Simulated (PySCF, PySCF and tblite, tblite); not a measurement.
**C₅H₁₀S: a path driven as ring inversion, and NMR exchange**

How fast is ring inversion in C₅H₁₀S (`C1CCSCC1`), and when do the exchanging lines merge?

Programs: PySCF 2.14.0 with density-fitted response routines of our own, and tblite 0.8.0. All values are computed, except where a source is named. Atoms count from 0 throughout.

## Step 1: The starting structure

16 atoms, charge 0, multiplicity 1; geometry from: force field or distance geometry start.

Bonds of the start (Å): C0–C1 1.51, C0–C5 1.54, C0–H6 1.09, C0–H7 1.10, C1–C2 1.52, C1–H8 1.10, C1–H9 1.11, C2–H10 1.10, C2–H11 1.08, C2–S3 1.82, C4–C5 1.52, C4–H12 1.10, C4–H13 1.10, C5–H14 1.10, C5–H15 1.09, S3–C4 1.81.

## Step 2: GFN2-xTB relaxation, start minimum

Job settings and geometry (Å):

```
{"job": {"xc": "GFN2-xTB", "basis": "xTB", "kind": "relax"}, "charge": 0, "multiplicity": 1}
C     -0.219100    -0.961200    -0.672700
C      1.112600    -0.828100     0.028900
C      1.562800     0.609000     0.244400
S      0.367700     1.548300     1.247600
C     -1.136500     1.212500     0.300200
C     -1.369300    -0.278000     0.083700
H     -0.467100    -2.017600    -0.801100
H     -0.145300    -0.526500    -1.675200
H      1.884000    -1.353000    -0.556400
H      1.071600    -1.353200     1.009000
H      1.665700     1.119700    -0.723500
H      2.522300     0.635700     0.744700
H     -1.990000     1.649500     0.839700
H     -1.053700     1.730800    -0.672100
H     -1.515800    -0.764200     1.056300
H     -2.297500    -0.414800    -0.465100
```

Launch:

```console
$ OMP_NUM_THREADS=1 python ens_run.py task.json out
```

The driver reads the study from task.json and runs its stages one after another.

Output:

```text
step      E/eV     max force
  0    -518.58682    1.065
  1    -518.61615    0.278
  2    -518.62088    0.201
  3    -518.62710    0.209
  4    -518.63096    0.222
  5    -518.63414    0.127
  6    -518.63545    0.085
  7    -518.63635    0.093
  8    -518.63722    0.108
  9    -518.63814    0.078
 10    -518.63901    0.066
 11    -518.63998    0.074
 12    -518.64119    0.121
 13    -518.64247    0.128
 14    -518.64339    0.075
 15    -518.64387    0.064
 16    -518.64415    0.053
 17    -518.64443    0.060
 18    -518.64464    0.046
 19    -518.64473    0.018
 20    -518.64477    0.013
 21    -518.64479    0.011
 22    -518.64481    0.013
 23    -518.64483    0.009
 24    -518.64484    0.009
 25    -518.64485    0.008
 26    -518.64486    0.008
 27    -518.64487    0.007
 28    -518.64488    0.005
 29    -518.64488    0.005
 30    -518.64488    0.004
 31    -518.64489    0.003
 32    -518.64489    0.002
```

Run time: 0.52 s. Hardware: 1 thread of Intel Xeon Platinum 8259CL at 2.50GHz, shared host.

Gain 0.058 eV; displacement 0.05 Å root mean square.

## Step 3: Relaxed scan, ring torsion 4 driven

Job settings and geometry (Å):

```
{"job": {"xc": "GFN2-xTB", "basis": "xTB", "coordinate": [["t", [3, 4, 5, 0], 1.0]], "kind": "drive"}, "charge": 0, "multiplicity": 1}
C     -0.228024    -0.954117    -0.689512
C      1.107677    -0.844374     0.043802
C      1.533350     0.602897     0.227427
S      0.361587     1.502719     1.290479
C     -1.120879     1.197904     0.279511
C     -1.360764    -0.291027     0.092221
H     -0.467204    -2.007891    -0.846252
H     -0.141333    -0.481767    -1.671980
H      1.880514    -1.369428    -0.523853
H      1.026193    -1.319118     1.024195
H      1.585257     1.125806    -0.729436
H      2.498684     0.672589     0.726580
H     -1.944869     1.668623     0.813660
H     -0.980454     1.700907    -0.679126
H     -1.453080    -0.763392     1.072809
H     -2.304254    -0.431389    -0.441938
```

Output:

```text
point  coordinate     E/eV
  0    -50.600     -518.59324
  1    -36.800     -518.47449
  2    -22.500     -518.33823
  3     -6.600     -518.31230
  4      7.500     -518.38139
  5     21.600     -518.41543
  6     35.500     -518.43570
  7     49.400     -518.41473
  8     64.400     -518.46024
```

Wall time 5.6 s (1 thread of Intel Xeon Platinum 8259CL at 2.50GHz, shared host).

The highest point is number 3, 6.5 kcal/mol above the first.

## Step 4: Relaxed scan, ring torsion 1 driven

Job settings and geometry (Å):

```
{"job": {"xc": "GFN2-xTB", "basis": "xTB", "coordinate": [["t", [0, 1, 2, 3], 1.0]], "kind": "drive"}, "charge": 0, "multiplicity": 1}
C     -0.204254    -1.141286    -0.428763
C      1.112408    -0.695129     0.218306
C      1.458442     0.737958    -0.140490
S      0.337022     1.904912     0.712172
C     -1.175125     0.875869     0.742983
C     -1.242267    -0.013800    -0.484334
H     -0.605965    -1.982891     0.138957
H     -0.013144    -1.491503    -1.445064
H      1.920095    -1.354375    -0.108026
H      1.046015    -0.774524     1.305614
H      1.387082     0.909027    -1.215417
H      2.459911     1.003877     0.194698
H     -1.178221     0.289150     1.662497
H     -2.003686     1.582106     0.770788
H     -2.243130    -0.444385    -0.563776
H     -1.081849     0.604440    -1.370330
```

Output:

```text
point  coordinate     E/eV
  0     58.800     -518.43278
  1     45.500     -518.33695
  2     31.800     -518.23118
  3     17.900     -518.15018
  4      4.200     -518.32268
  5    -10.000     -518.40652
  6    -23.400     -518.42991
  7    -36.600     -518.43202
  8    -50.100     -518.41490
  9    -64.500     -518.46104
```

Run time: 4.9 s. Hardware: 1 thread of Intel Xeon Platinum 8259CL at 2.50GHz, shared host.

The highest point is number 3, 6.5 kcal/mol above the first.

## Step 5: Relaxed scan, ring torsion 4 driven

Job settings and geometry (Å):

```
{"job": {"xc": "GFN2-xTB", "basis": "xTB", "coordinate": [["t", [3, 4, 5, 0], 1.0]], "kind": "drive"}, "charge": 0, "multiplicity": 1}
C     -0.077097    -1.153999    -0.430906
C      1.202037    -0.309195    -0.476366
C      1.341538     0.569970     0.752412
S      0.121193     1.932049     0.713760
C     -1.243131     1.069866    -0.147312
C     -1.253554    -0.405369     0.207385
H      0.106313    -2.067382     0.138534
H     -0.338574    -1.448177    -1.449390
H      1.202314     0.329577    -1.362356
H      2.070442    -0.968061    -0.549072
H      2.315170     1.056735     0.787414
H      1.197159    -0.000951     1.670559
H     -2.153105     1.567389     0.185204
H     -1.128005     1.221573    -1.221334
H     -1.218030    -0.501387     1.294855
H     -2.192838    -0.850456    -0.129081
```

Output:

```text
point  coordinate     E/eV
  0    -58.600     -518.43173
  1    -45.300     -518.33572
  2    -31.700     -518.23013
  3    -17.800     -518.14903
  4     -4.300     -518.32036
  5     10.100     -518.40647
  6     23.500     -518.43000
  7     36.700     -518.43213
  8     50.100     -518.41490
  9     64.400     -518.46108
```

Run time: 4.5 s. Hardware: 1 thread of Intel Xeon Platinum 8259CL at 2.50GHz, shared host.

The highest point is number 3, 6.5 kcal/mol above the first.

## Step 6: Relaxed scan, ring torsion 1 driven

Job settings and geometry (Å):

```
{"job": {"xc": "GFN2-xTB", "basis": "xTB", "coordinate": [["t", [0, 1, 2, 3], 1.0]], "kind": "drive"}, "charge": 0, "multiplicity": 1}
C     -0.216084    -1.134814    -0.431552
C      1.106545    -0.697781     0.209717
C      1.460806     0.733883    -0.146702
S      0.348087     1.907331     0.708766
C     -1.168650     0.885884     0.749782
C     -1.249257    -0.002418    -0.477680
H     -0.618505    -1.976166     0.136139
H     -0.032790    -1.482692    -1.450135
H      1.908404    -1.361176    -0.122790
H      1.044906    -0.779848     1.297162
H      1.390040     0.907336    -1.221267
H      2.464253     0.992621     0.188402
H     -1.168661     0.298681     1.668994
H     -1.993116     1.596625     0.783759
H     -2.252632    -0.428532    -0.549488
H     -1.093015     0.615980    -1.364311
```

Output:

```text
point  coordinate     E/eV
  0     58.600     -518.43165
  1     45.300     -518.33562
  2     31.700     -518.23011
  3     17.800     -518.14951
  4      4.100     -518.31679
  5    -10.100     -518.40691
  6    -23.500     -518.43000
  7    -36.700     -518.43200
  8    -50.100     -518.41485
  9    -64.500     -518.46105
```

Wall time 4.6 s (1 thread of Intel Xeon Platinum 8259CL at 2.50GHz, shared host).

The highest point is number 3, 6.5 kcal/mol above the first.

## Step 7: Nudged elastic band, leg 3

Job settings and geometry (Å):

```
{"job": {"xc": "GFN2-xTB", "basis": "xTB", "kind": "neb"}, "charge": 0, "multiplicity": 1}
C     -0.204254    -1.141286    -0.428763
C      1.112408    -0.695129     0.218306
C      1.458442     0.737958    -0.140490
S      0.337022     1.904912     0.712172
C     -1.175125     0.875869     0.742983
C     -1.242267    -0.013800    -0.484334
H     -0.605965    -1.982891     0.138957
H     -0.013144    -1.491503    -1.445064
H      1.920095    -1.354375    -0.108026
H      1.046015    -0.774524     1.305614
H      1.387082     0.909027    -1.215417
H      2.459911     1.003877     0.194698
H     -1.178221     0.289150     1.662497
H     -2.003686     1.582106     0.770788
H     -2.243130    -0.444385    -0.563776
H     -1.081849     0.604440    -1.370330
```

Output:

```text
image   E - E0 / eV
  0       0.0000
  1       0.1608
  2       0.3436
  3       0.1252
  4       0.0499
  5       0.0855
  6       0.0392
```

Wall time 7.8 s (1 thread of Intel Xeon Platinum 8259CL at 2.50GHz, shared host); peak memory 0.2 GiB.

The highest point is number 2, 7.9 kcal/mol above the first.

## Step 8: Saddle search, leg 3

Job settings and geometry (Å):

```
{"job": {"xc": "GFN2-xTB", "basis": "xTB", "kind": "saddle"}, "charge": 0, "multiplicity": 1}
C     -0.279049    -1.159932    -0.385005
C      1.153799    -0.705823    -0.010604
C      1.529218     0.782978     0.073543
S      0.197532     2.037235     0.122622
C     -1.178670     0.970842     0.627610
C     -1.367447    -0.086905    -0.441491
H     -0.581505    -1.905159     0.354106
H     -0.255913    -1.665653    -1.351561
H      1.841613    -1.157811    -0.728156
H      1.388809    -1.146453     0.960032
H      2.139440     1.080935    -0.778018
H      2.114078     0.949429     0.979795
H     -0.955244     0.541837     1.604071
H     -2.043809     1.627034     0.706300
H     -2.339507    -0.571310    -0.318768
H     -1.363345     0.408756    -1.414477
```

Output:

```text
step      E/eV     max force
  0    -518.13239   0.0511
  1    -518.14792   0.1120
  2    -518.13813   0.0608
  3    -518.14500   0.0697
  4    -518.15376   0.0827
  5    -518.16570   0.0936
  6    -518.17789   0.0924
  7    -518.19975   0.1075
  8    -518.22267   0.1305
  9    -518.23643   0.1541
 10    -518.24853   0.1184
 11    -518.26467   0.1150
 12    -518.28250   0.1838
 13    -518.29738   0.2025
 14    -518.30831   0.2204
 15    -518.30426   0.2761
 16    -518.30612   0.1051
 17    -518.29511   0.2359
 18    -518.30157   0.0914
 19    -518.29294   0.0957
 20    -518.28344   0.1005
 21    -518.27538   0.0979
 22    -518.26065   0.1272
 23    -518.24742   0.1412
 24    -518.23089   0.1200
 25    -518.23900   0.1983
 26    -518.22400   0.1227
 27    -518.21062   0.1889
 28    -518.19675   0.1149
 29    -518.18762   0.1969
 30    -518.19333   0.0913
 31    -518.18004   0.0838
 32    -518.16279   0.1206
 33    -518.14768   0.1446
 34    -518.13551   0.1511
 35    -518.12697   0.1535
 36    -518.12113   0.0501
 37    -518.12101   0.0777
 38    -518.12137   0.0134
 39    -518.12111   0.0757
 40    -518.12144   0.0126
 41    -518.12146   0.0024
lowest wavenumbers (cm-1): -237.8 52.6 261.2 350.8 387.8 623.3
```

Run time: 13 s. Hardware: 1 thread of Intel Xeon Platinum 8259CL at 2.50GHz, shared host; peak memory 0.2 GiB.

Point group Cs; 1 imaginary mode, 238i cm⁻¹, carried by C0, H7, H6, C5. It was not shown to link both ends.

## Step 9: Saddle search, leg 3

Job settings and geometry (Å):

```
{"job": {"xc": "GFN2-xTB", "basis": "xTB", "kind": "saddle"}, "charge": 0, "multiplicity": 1}
C     -0.284113    -1.161060    -0.361269
C      1.153619    -0.704844    -0.011934
C      1.524172     0.785053     0.059695
S      0.195055     2.037181     0.220909
C     -1.191672     0.949394     0.648628
C     -1.346002    -0.069000    -0.462974
H     -0.602321    -1.871880     0.404517
H     -0.266135    -1.702372    -1.309257
H      1.844801    -1.165376    -0.718562
H      1.387356    -1.130037     0.967639
H      2.046058     1.088129    -0.849607
H      2.197561     0.947711     0.901207
H     -0.994836     0.478352     1.611887
H     -2.058741     1.601931     0.732018
H     -2.333492    -0.533812    -0.412084
H     -1.271310     0.450627    -1.420816
```

Output:

```text
step      E/eV     max force
  0    -518.15018   0.3578
  1    -518.17448   0.1105
  2    -518.20265   0.2102
  3    -518.18658   0.0899
  4    -518.20419   0.1130
  5    -518.22333   0.1281
  6    -518.24229   0.1136
  7    -518.26939   0.1500
  8    -518.27735   0.1471
  9    -518.25126   0.1978
 10    -518.25228   0.2736
 11    -518.25729   0.1418
 12    -518.26691   0.2160
 13    -518.27997   0.2332
 14    -518.29279   0.2318
 15    -518.30383   0.2286
 16    -518.33373   0.1700
 17    -518.35659   0.2184
 18    -518.37946   0.2209
 19    -518.40011   0.2295
 20    -518.40301   0.3791
 21    -518.40905   0.0736
 22    -518.41355   0.0448
 23    -518.41236   0.0525
 24    -518.41054   0.0453
 25    -518.40701   0.0897
 26    -518.40912   0.0135
 27    -518.40755   0.0362
 28    -518.40844   0.0073
 29    -518.40767   0.0122
 30    -518.40719   0.0130
 31    -518.40700   0.0060
 32    -518.40700   0.0017
lowest wavenumbers (cm-1): -88.8 203.0 298.8 341.3 416.5 535.5
```

Run time: 12 s. Hardware: 1 thread of Intel Xeon Platinum 8259CL at 2.50GHz, shared host; peak memory 0.2 GiB.

Point group C1; 1 imaginary mode, 89i cm⁻¹, carried by C4, C0, S3, C1. It was not shown to link both ends.

The saddle lies 6.3 kcal/mol below the top of the band, so the search moved to another arrangement of the atoms than the band's.

## Step 10: Nudged elastic band, leg 5

Job settings and geometry (Å):

```
{"job": {"xc": "GFN2-xTB", "basis": "xTB", "kind": "neb"}, "charge": 0, "multiplicity": 1}
C     -0.077097    -1.153999    -0.430906
C      1.202037    -0.309195    -0.476366
C      1.341538     0.569970     0.752412
S      0.121193     1.932049     0.713760
C     -1.243131     1.069866    -0.147312
C     -1.253554    -0.405369     0.207385
H      0.106313    -2.067382     0.138534
H     -0.338574    -1.448177    -1.449390
H      1.202314     0.329577    -1.362356
H      2.070442    -0.968061    -0.549072
H      2.315170     1.056735     0.787414
H      1.197159    -0.000951     1.670559
H     -2.153105     1.567389     0.185204
H     -1.128005     1.221573    -1.221334
H     -1.218030    -0.501387     1.294855
H     -2.192838    -0.850456    -0.129081
```

Output:

```text
image   E - E0 / eV
  0       0.0000
  1       0.1697
  2       0.3509
  3       0.1404
  4       0.0590
  5       0.0840
  6       0.0392
```

Run time: 12 s. Hardware: 1 thread of Intel Xeon Platinum 8259CL at 2.50GHz, shared host; peak memory 0.2 GiB.

The highest point is number 2, 8.1 kcal/mol above the first.

## Step 11: Saddle search, leg 5

Job settings and geometry (Å):

```
{"job": {"xc": "GFN2-xTB", "basis": "xTB", "kind": "saddle"}, "charge": 0, "multiplicity": 1}
C     -0.000362    -1.199642    -0.357382
C      1.301189    -0.406225    -0.450187
C      1.377664     0.650741     0.634308
S      0.308298     2.027105     0.135072
C     -1.287140     1.130791     0.075700
C     -1.292366    -0.404078    -0.042597
H      0.123838    -1.948438     0.428421
H     -0.134888    -1.743218    -1.294009
H      1.380590     0.089618    -1.419981
H      2.139972    -1.101139    -0.360646
H      2.377960     1.068327     0.733051
H      1.040754     0.276270     1.601233
H     -1.810101     1.418569     0.989166
H     -1.810507     1.583485    -0.765765
H     -1.684230    -0.789416     0.900524
H     -2.030671    -0.652751    -0.806909
```

Output:

```text
step      E/eV     max force
  0    -518.12506   0.0388
  1    -518.12957   0.0924
  2    -518.12780   0.0415
  3    -518.13099   0.0496
  4    -518.13576   0.0622
  5    -518.14251   0.0735
  6    -518.15059   0.0744
  7    -518.16021   0.0867
  8    -518.17240   0.0958
  9    -518.18391   0.1045
 10    -518.19600   0.1096
 11    -518.20784   0.1004
 12    -518.22625   0.1277
 13    -518.24323   0.1210
 14    -518.25308   0.1592
 15    -518.24325   0.1318
 16    -518.21224   0.1577
 17    -518.17836   0.2670
 18    -518.20378   0.1043
 19    -518.19314   0.1038
 20    -518.18231   0.1238
 21    -518.16537   0.1048
 22    -518.15097   0.1843
 23    -518.15922   0.0689
 24    -518.15286   0.0737
 25    -518.14951   0.0777
 26    -518.14836   0.0484
 27    -518.15144   0.0983
 28    -518.14895   0.0296
 29    -518.15131   0.0352
 30    -518.15577   0.0313
 31    -518.16215   0.0352
 32    -518.16862   0.0566
 33    -518.17542   0.0570
 34    -518.18496   0.0770
 35    -518.19493   0.1125
 36    -518.20625   0.0534
 37    -518.21803   0.1074
 38    -518.21143   0.0295
 39    -518.21840   0.0439
 40    -518.22524   0.0492
 41    -518.23187   0.0345
 42    -518.24006   0.0701
 43    -518.23539   0.0253
 44    -518.24001   0.0321
 45    -518.24428   0.0329
 46    -518.24814   0.0232
 47    -518.25262   0.0425
 48    -518.25617   0.0430
 49    -518.25926   0.0672
 50    -518.26081   0.0579
 51    -518.26149   0.0150
 52    -518.26158   0.0071
 53    -518.26161   0.0024
lowest wavenumbers (cm-1): -160.8 64.9 291.9 358.9 399.9 531.0
```

Run time: 20 s. Hardware: 1 thread of Intel Xeon Platinum 8259CL at 2.50GHz, shared host; peak memory 0.2 GiB.

Point group C1; 1 imaginary mode, 161i cm⁻¹, carried by C4, S3, H13, H12. It was not shown to link both ends.

The saddle lies 3.1 kcal/mol below the top of the band, so the search moved to another arrangement of the atoms than the band's.

## Step 12: Saddle search, leg 5

Job settings and geometry (Å):

```
{"job": {"xc": "GFN2-xTB", "basis": "xTB", "kind": "saddle"}, "charge": 0, "multiplicity": 1}
C     -0.001447    -1.196338    -0.360934
C      1.289978    -0.389038    -0.457890
C      1.380432     0.635636     0.655439
S      0.300781     2.023262     0.210072
C     -1.288872     1.125795     0.052559
C     -1.288079    -0.409025    -0.015465
H      0.135412    -1.964046     0.403174
H     -0.145170    -1.717812    -1.309217
H      1.339954     0.138653    -1.413452
H      2.137535    -1.076339    -0.406229
H      2.379420     1.058255     0.745781
H      1.068088     0.231109     1.618830
H     -1.899074     1.449207     0.895413
H     -1.722430     1.543111    -0.857193
H     -1.621318    -0.759736     0.964601
H     -2.065210    -0.692696    -0.725489
```

Output:

```text
step      E/eV     max force
  0    -518.14903   0.3502
  1    -518.17430   0.1095
  2    -518.20314   0.2122
  3    -518.18639   0.0898
  4    -518.20410   0.1140
  5    -518.22314   0.1299
  6    -518.24181   0.1137
  7    -518.26920   0.1490
  8    -518.27777   0.1473
  9    -518.25332   0.1959
 10    -518.25590   0.2752
 11    -518.26237   0.1444
 12    -518.27325   0.2218
 13    -518.28750   0.2338
 14    -518.30107   0.2359
 15    -518.31462   0.2341
 16    -518.33859   0.1902
 17    -518.36000   0.2294
 18    -518.38070   0.2270
 19    -518.39964   0.2337
 20    -518.40188   0.4296
 21    -518.40878   0.0692
 22    -518.41461   0.0508
 23    -518.41430   0.0550
 24    -518.41215   0.0563
 25    -518.40873   0.0633
 26    -518.40712   0.0376
 27    -518.40674   0.0837
 28    -518.40699   0.0103
 29    -518.40700   0.0000
lowest wavenumbers (cm-1): -89.1 202.9 298.8 341.3 416.5 535.5
```

Run time: 9.7 s. Hardware: 1 thread of Intel Xeon Platinum 8259CL at 2.50GHz, shared host; peak memory 0.2 GiB.

Point group C1; 1 imaginary mode, 89i cm⁻¹, carried by C2, C0, S3, C5. It was not shown to link both ends.

The saddle lies 6.5 kcal/mol below the top of the band, so the search moved to another arrangement of the atoms than the band's.

## Step 13: Nudged elastic band, leg 7

Job settings and geometry (Å):

```
{"job": {"xc": "GFN2-xTB", "basis": "xTB", "kind": "neb"}, "charge": 0, "multiplicity": 1}
C     -0.216084    -1.134814    -0.431552
C      1.106545    -0.697781     0.209717
C      1.460806     0.733883    -0.146702
S      0.348087     1.907331     0.708766
C     -1.168650     0.885884     0.749782
C     -1.249257    -0.002418    -0.477680
H     -0.618505    -1.976166     0.136139
H     -0.032790    -1.482692    -1.450135
H      1.908404    -1.361176    -0.122790
H      1.044906    -0.779848     1.297162
H      1.390040     0.907336    -1.221267
H      2.464253     0.992621     0.188402
H     -1.168661     0.298681     1.668994
H     -1.993116     1.596625     0.783759
H     -2.252632    -0.428532    -0.549488
H     -1.093015     0.615980    -1.364311
```

Output:

```text
image   E - E0 / eV
  0       0.0000
  1       0.1618
  2       0.3436
  3       0.1258
  4       0.0499
  5       0.0855
  6       0.0392
```

It took 8.3 s on 1 thread of Intel Xeon Platinum 8259CL at 2.50GHz, shared host; peak memory 0.2 GiB.

The highest point is number 2, 7.9 kcal/mol above the first.

## Step 14: Saddle search, leg 7

Job settings and geometry (Å):

```
{"job": {"xc": "GFN2-xTB", "basis": "xTB", "kind": "saddle"}, "charge": 0, "multiplicity": 1}
C     -0.287734    -1.157291    -0.386919
C      1.149394    -0.712697    -0.017630
C      1.534465     0.773576     0.066878
S      0.210536     2.035595     0.123677
C     -1.169102     0.977005     0.635694
C     -1.370847    -0.078313    -0.433423
H     -0.590285    -1.904216     0.350424
H     -0.272155    -1.658872    -1.355782
H      1.831384    -1.168143    -0.738553
H      1.385539    -1.156064     0.951491
H      2.142627     1.069084    -0.787000
H      2.124397     0.935112     0.970732
H     -0.942673     0.545684     1.610428
H     -2.029750     1.638407     0.720003
H     -2.344548    -0.557744    -0.304384
H     -1.371246     0.418877    -1.405636
```

Output:

```text
step      E/eV     max force
  0    -518.13241   0.0511
  1    -518.14815   0.1129
  2    -518.13827   0.0619
  3    -518.14523   0.0697
  4    -518.15408   0.0827
  5    -518.16670   0.0956
  6    -518.17922   0.0936
  7    -518.20078   0.1082
  8    -518.22272   0.1327
  9    -518.23637   0.1491
 10    -518.24917   0.1199
 11    -518.26564   0.1149
 12    -518.28393   0.1844
 13    -518.29928   0.2041
 14    -518.31109   0.2191
 15    -518.31556   0.2627
 16    -518.35373   0.1304
 17    -518.38087   0.2085
 18    -518.39776   0.2272
 19    -518.40368   0.2348
 20    -518.40495   0.1179
 21    -518.40699   0.0142
 22    -518.40700   0.0010
lowest wavenumbers (cm-1): -89.1 202.9 298.7 341.3 416.5 535.5
```

Wall time 6.7 s (1 thread of Intel Xeon Platinum 8259CL at 2.50GHz, shared host); peak memory 0.2 GiB.

Point group C1; 1 imaginary mode, 89i cm⁻¹, carried by C2, C0, S3, C5. It was not shown to link both ends.

The saddle lies 6.3 kcal/mol below the top of the band, so the search moved to another arrangement of the atoms than the band's.

[end of part 1 of 3]
